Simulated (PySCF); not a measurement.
Molecule: trans-2,3-Dimethylthiirane, C₄H₈S.

Atoms are numbered as in `[CH3:1][C@@H:2]1[S:3][C@H:4]1[CH3:5]`. Each H is labelled by its parent atom.

Spin–spin couplings on one PBE0-D3(BJ)/def2-SVP geometry, PySCF, gas phase, non-relativistic, equivalent pairs averaged (without the spin–dipole term); isotopes $^{13}$C, $^{1}$H, $^{33}$S; basis pcJ-1.

How do the couplings (Hz) change with the functional? Times are CPU seconds on 1 thread of an Arm Neoverse V1, shared host.

Answers


| functional | functions | $^{1}J$(C2,H(C2)) | $^{1}J$(C1,H(C1)) | $^{1}J$(C1,C2) | $^{1}J$(C2,C4) | $^{1}J$(C2,S3) | $^{2}J$(H(C1),H(C1)) | $^{2}J$(C2,H(C1)) | core-s |
| --- | --- | --- | --- | --- | --- | --- | --- | --- | --- |
| HF | 219 | 205.4 | 162.2 | 76.7 | 57.3 | -8.0 | -29.3 | -16.2 | 21 |
| LDA | 219 | 133.6 | 101.9 | 27.5 | 16.6 | -13.2 | -8.9 | -1.9 | 18 |
| PBE | 219 | 157.2 | 122.5 | 37.7 | 24.0 | -13.4 | -12.7 | -3.6 | 26 |
| KT2 | 219 | 167.9 | 128.8 | 27.9 | 15.8 | -11.2 | -17.5 | -4.2 | 26 |
| B3LYP | 219 | 170.8 | 134.3 | 45.0 | 29.4 | -12.8 | -14.3 | -4.3 | 23 |
| PBE0 | 219 | 162.2 | 126.6 | 43.1 | 28.4 | -12.5 | -14.9 | -5.2 | 29 |
| B97-2 | 219 | 154.8 | 121.0 | 42.6 | 26.6 | -11.1 | -12.8 | -4.3 | 29 |
| BHandHLYP | 219 | 182.7 | 144.4 | 54.5 | 37.2 | -11.4 | -17.5 | -6.7 | 34 |
| CAM-B3LYP | 219 | 168.2 | 131.7 | 45.2 | 29.7 | -12.9 | -14.6 | -4.6 | 43 |
